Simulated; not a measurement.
Input file for the program: R-wB97M-V/def2-TZVPPD on CH4 (SMILES C) with ghost functions, monomers drawn apart or pushed together. Files ending in .json are basis or fitting sets from the Basis Set Exchange.

Input:
```yaml
crystal:
  periodic: [false, false, false]
  atoms:
    - {symbol: C, position_ang: [-0.04973676, 0.02689020, 0.19316602]}
    - {symbol: H, position_ang: [0.14767228, -1.00240506, 0.48963503]}
    - {symbol: H, position_ang: [-0.99911758, 0.35233577, 0.61571593]}
    - {symbol: H, position_ang: [0.75132934, 0.66743643, 0.55963636]}
    - {symbol: H, position_ang: [-0.09599579, 0.08912378, -0.89311585]}
basis:
  gaussian:
    orbitals: def2-TZVPPD.json
    ghost_atoms:
      - {symbol: O, position_ang: [-1.42101222, 0.38819824, 3.20001098]}
      - {symbol: C, position_ang: [-0.34551450, 0.00145377, 3.36936146]}
      - {symbol: S, position_ang: [1.10803487, -0.52132332, 3.59890085]}
hamiltonian:
  xc: {name: wB97M-V}
scf: {lower_state_search: off}
```

**Question.** Give the final energy of this run.

**Answer.** -40.4929 hartree.
